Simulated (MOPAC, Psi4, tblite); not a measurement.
Interaction energy of HF ··· HF (SMILES F and F), singlet. Monomers: optimised at B3LYP-D3(BJ) (def2-TZVP), held rigid. Orientation: lowest of the rigid-body minima from ten starts at GFN2-xTB. The monomers approach along the line of their centres of mass (distance R); nothing else relaxes.

Geometry at R = 2.79 Å (first 2 atoms: monomer A):
```
4

F      0.4622     0.0000     0.0000
H     -0.4622     0.0000     0.0000
F     -2.3304     0.0208    -0.0070
H     -3.2545     0.0449    -0.0150
```

- revPBE-D3(BJ)/def2-TZVP, counterpoise-corrected (Psi4)
- GFN2-xTB (tblite)
- PBE/def2-TZVP, counterpoise-corrected (Psi4)
- PM3, restricted, heats of formation (MOPAC)
- wB97X-D/def2-TZVP, counterpoise-corrected (Psi4)

Interaction energies in kJ/mol (negative: bound); R is the distance of the centres of mass, d the H2···F3 distance.

| R / Å | d / Å | revPBE-D3(BJ)/def2-TZVP | GFN2-xTB | PBE/def2-TZVP | PM3 | wB97X-D/def2-TZVP |
|---|---|---|---|---|---|---|
| 2.20 | 1.28 | 46.89 | 29.98 | 37.10 | 68.94 | 38.73 |
| 2.38 | 1.46 | 9.51 | -6.04 | 2.21 | 16.26 | 3.25 |
| 2.55 | 1.63 | -5.54 | -19.51 | -10.80 | -18.34 | -9.76 |
| 2.79 | 1.87 | -12.72 | -23.71 | -15.70 | -20.37 | -14.45 |
| 2.98 | 2.06 | -13.59 | -22.53 | -15.30 | -10.10 | -14.16 |
| 3.21 | 2.29 | -12.62 | -19.83 | -13.30 | -6.52 | -12.68 |
| 3.50 | 2.58 | -10.53 | -16.37 | -10.52 | -6.06 | -10.66 |
| 3.78 | 2.86 | -8.53 | -13.51 | -8.28 | -4.62 | -8.82 |
| 4.31 | 3.39 | -5.62 | -9.51 | -5.40 | -2.66 | -5.94 |
| 4.95 | 4.03 | -3.55 | -6.44 | -3.47 | -1.75 | -3.82 |
| 6.01 | 5.09 | -1.93 | -3.66 | -1.93 | -1.00 | -2.10 |
| 7.28 | 6.36 | -1.08 | -2.08 | -1.09 | -0.58 | -1.18 |

Lowest grid point: revPBE-D3(BJ)/def2-TZVP -13.59 kJ/mol at R = 2.98 Å; GFN2-xTB -23.71 kJ/mol at R = 2.79 Å; PBE/def2-TZVP -15.70 kJ/mol at R = 2.79 Å; PM3 -20.37 kJ/mol at R = 2.79 Å; wB97X-D/def2-TZVP -14.45 kJ/mol at R = 2.79 Å.
